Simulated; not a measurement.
Input file:

```yaml
crystal:
  periodic: [false, false, false]
  atoms:
    - {symbol: Ge, position_ang: [0.000000, 0.000000, 0.000000]}
    - {symbol: H, position_ang: [1.685905, 0.046488, -0.006500]}
    - {symbol: H, position_ang: [-0.883179, 1.436779, 0.011900]}
    - {symbol: H, position_ang: [-0.802727, -1.483267, -0.005400]}
basis:
  gaussian: {orbitals: def2-SVP, point_charges: [{charge: -0.50, position_ang: [6.467, 0.891, 0.582]}]}
total_charge: -1
magnetization: {spin_polarized: true, initial_magnetization: 0}
correlation: {method: ccsd, electrons: valence}
output: {forces: true}
```

```sh
$ dft run in.yaml --threads 1 --pin off --events-out ev --progress --plain --max-ram 2393MiB
```

Log:

```
469 factors; integrals over basis functions are off by at most 1.2e-3 eV
mean field evaluation 1: about -56508.9660 eV, gradient 9.0e0 eV
mean field evaluation 2: about -56508.9660 eV, gradient 9.0e0 eV
mean field evaluation 4: about -56509.5409 eV, gradient 1.1e0 eV
mean field evaluation 8: about -56509.5494 eV, gradient 5.2e-7 eV
mean field evaluation 16: about -56509.6079 eV, gradient 3.4e-5 eV
mean field evaluation 32: about -56509.5494 eV, gradient 7.2e-6 eV
mean field evaluation 64: about -56509.5379 eV, gradient 7.9e-1 eV
mean field evaluation 96: about -56509.4847 eV, gradient 1.2e0 eV
mean field evaluation 128: about -56508.2318 eV, gradient 9.7e-4 eV
mean field evaluation 160: about -56508.2308 eV, gradient 1.3e-2 eV
mean field -56509.60789015 eV, -2076.6897863749 hartree, gradient 1.3e-6 eV, S^2 0.355276; 5 other end points of the search recorded, 0 dependent functions left out
determinant -56509.60789015 eV, -2076.6897863749 hartree, with singles and doubles -56516.87318516 eV, -2076.9567810423 hartree
determinant -56508.23184493 eV, -2076.6392176458 hartree, with singles and doubles -56515.39832181 eV, -2076.9025808136 hartree
determinant -56509.54935735 eV, -2076.6876353344 hartree, with singles and doubles -56516.89685012 eV, -2076.9576507132 hartree
determinant -56509.60789015 eV, -2076.6897863749 hartree, with singles and doubles -56516.88402175 eV, -2076.9571792796 hartree
determinant -56509.54935735 eV, -2076.6876353344 hartree, with singles and doubles -56516.89628138 eV, -2076.9576298124 hartree
9 core orbitals not correlated: weight in the atoms' cores, before any rotation towards them, 1.000 or more for the frozen orbitals, at most 0.000 for the correlated occupied ones
reference -56509.54935735 eV, -2076.6876353344 hartree; 9, 9 occupied and 29, 29 virtual orbitals, 469 factors
second order -6.88168489 eV of doubles, -0.00000000 eV of singles
cycle   1  -7.34692394 eV  change    8.7e-8 eV  update   9.3e-7
the calculation of the forces begins
Total energy: -56516.89628129 eV, -2076.9576298092 hartree
Atom 0 at     0.000000     0.000000     0.000000 Å, force     0.050002    -0.000778    -0.026933 eV/Å
Atom 1 at     1.685905     0.046488    -0.006500 Å, force    -2.104665    -0.063002     0.015716 eV/Å
Atom 2 at    -0.883179     1.436779     0.011900 Å, force     0.997841    -1.706872    -0.010666 eV/Å
Atom 3 at    -0.802727    -1.483267    -0.005400 Å, force     0.900870     1.748828     0.009076 eV/Å
Dipole moment:     0.078463     0.008402     0.006542 e Å
```

Forces (eV/Å):
```
Ge   0.050 -0.001 -0.027
H   -2.105 -0.063  0.016
H    0.998 -1.707 -0.011
H    0.901  1.749  0.009
```

Ran on 1 thread of Arm Neoverse V2, shared host: 8 s wall, 0.2 GiB peak host memory.
